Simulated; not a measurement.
Start from `F[C@H]1O[C@@H]1Cl` and change one atom or group to get `ClC1CO1`.

PBE0-D4/def2-TZVP geometries, multiplicity 1.

| property | `F[C@H]1O[C@@H]1Cl` |
| --- | --- |
| HOMO–LUMO gap (B3LYP/def2-TZVPP) / eV | 8.80 |
| LUMO energy (ωB97M-V/def2-TZVPP) / eV | 2.77 |
| HOMO energy (B3LYP/def2-TZVPP) / eV | -8.48 |
| HOMO–LUMO gap (PBE0/def2-TZVPP) / eV | 9.35 |
| HOMO energy (PBE/def2-TZVPP) / eV | -7.26 |
| HOMO energy (ωB97M-V/def2-TZVPP) / eV | -11.00 |

(1) What does the change do to each property? (An estimate is asked.)

Results:

(1) The program gave:
| property | `ClC1CO1` | shift |
| --- | --- | --- |
| HOMO–LUMO gap (B3LYP/def2-TZVPP) / eV | 8.63 | -0.17 |
| LUMO energy (ωB97M-V/def2-TZVPP) / eV | 2.83 | 0.06 |
| HOMO energy (B3LYP/def2-TZVPP) / eV | -8.10 | 0.38 |
| HOMO–LUMO gap (PBE0/def2-TZVPP) / eV | 9.20 | -0.15 |
| HOMO energy (PBE/def2-TZVPP) / eV | -6.85 | 0.41 |
| HOMO energy (ωB97M-V/def2-TZVPP) / eV | -10.65 | 0.35 |

With PBE0 the HOMO rises by 0.36 eV and the LUMO rises by 0.21 eV, so the gap narrows by about 0.15 eV. PBE moves the HOMO by 0.41 eV and ωB97M-V by 0.35 eV.

B3LYP here is the variant with VWN-RPA as its local correlation; programs differ in this.

Positive LUMOs are unbound, so they and the gaps depend on the basis.

Wall-clock times of runs on species here (7 atoms): PBE0-D4/def2-TZVPP single point (2 runs), 1.5 to 2.2 s each; PBE0-D4/def2-TZVP vibrational analysis (2 runs), 45 to 95 s each. They ran on 2 to 4 threads of Intel Xeon Platinum 8375C (where recorded). Some hosts were shared with other jobs. The program was a development build.
